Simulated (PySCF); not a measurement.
Consider `COCC#N` (C3H5NO). Numbering: `[CH3:1][O:2][CH2:3][C:4]#[N:5]`

Computed at ωB97X-D3(BJ)/def2-TZVP // PBE0-D3(BJ)/def2-SVP with PySCF (density fitting, grid level 2). Thermal corrections: PBE0-D3(BJ)/def2-SVP frequencies, unscaled, ideal gas at 298.15 K and 1 bar, quasi-RRHO entropy.

(1) Rank these of its sites by proton affinity, highest first.
A. O2 (ether oxygen)
B. N5 (nitrile nitrogen)

(2) For O2 (ether oxygen), what are ΔE (electronic) and ΔG(298 K) of removing the proton again?

Answers

(1) B (784 kJ/mol), A (733 kJ/mol).

(2) ΔE = 761 and ΔG = 703 kJ/mol, beside ΔH = 733 kJ/mol. The protonated species is `C[OH+]CC#N`.

---

Consider sulfur dioxide, `O=S=O` (O2S). Numbering: `[O:1]=[S:2]=[O:3]`

Computed at ωB97X-D3(BJ)/def2-TZVP // PBE0-D3(BJ)/def2-SVP with PySCF (density fitting, grid level 2). ωB97X-D3(BJ) is ωB97X-V with D3(BJ) in place of VV10. Zero-point and thermal terms (298.15 K, 1 bar) come from unscaled PBE0-D3(BJ)/def2-SVP harmonic frequencies, with soft modes damped to free rotors in the entropy.

Q: Rank these of its sites by proton affinity, highest first.
A. S2 (sulfur bonded to oxygen)
B. O1 (oxygen on the chalcogen)

A: B (649 kJ/mol), A (474 kJ/mol).

Q: For O1 (oxygen on the chalcogen), what are ΔE (electronic) and ΔG(298 K) of removing the proton again?

A: ΔE = 673 and ΔG = 620 kJ/mol, beside ΔH = 649 kJ/mol. The protonated species is `O=S=[OH+]`.

---

Consider `C=C(C)C=O` (C4H6O). Numbering: `[CH2:1]=[C:2]([CH3:3])[CH:4]=[O:5]`

Computed at ωB97X-D3(BJ)/def2-TZVP // PBE0-D3(BJ)/def2-SVP with PySCF (density fitting, grid level 2). ωB97X-D3(BJ) is ωB97X-V with D3(BJ) in place of VV10. Thermal corrections: PBE0-D3(BJ)/def2-SVP frequencies, unscaled, ideal gas at 298.15 K and 1 bar, quasi-RRHO entropy.

Question: Rank these of its sites by proton affinity, highest first.
A. C1 (alkene carbon)
B. O5 (carbonyl oxygen)

Answer: B (823 kJ/mol), A (722 kJ/mol).

Question: For C1 (alkene carbon), what are ΔE (electronic) and ΔG(298 K) of removing the proton again?

Answer: ΔE = 739 and ΔG = 696 kJ/mol, beside ΔH = 722 kJ/mol. The protonated species is `C[C+](C)C=O`.

Run times: 3 timed runs behind this (inputs of 3 to 11 atoms) took 43 s to 14 min of wall time each, on one thread of various Arm Neoverse and Intel Xeon processors. The hosts were shared with other jobs.
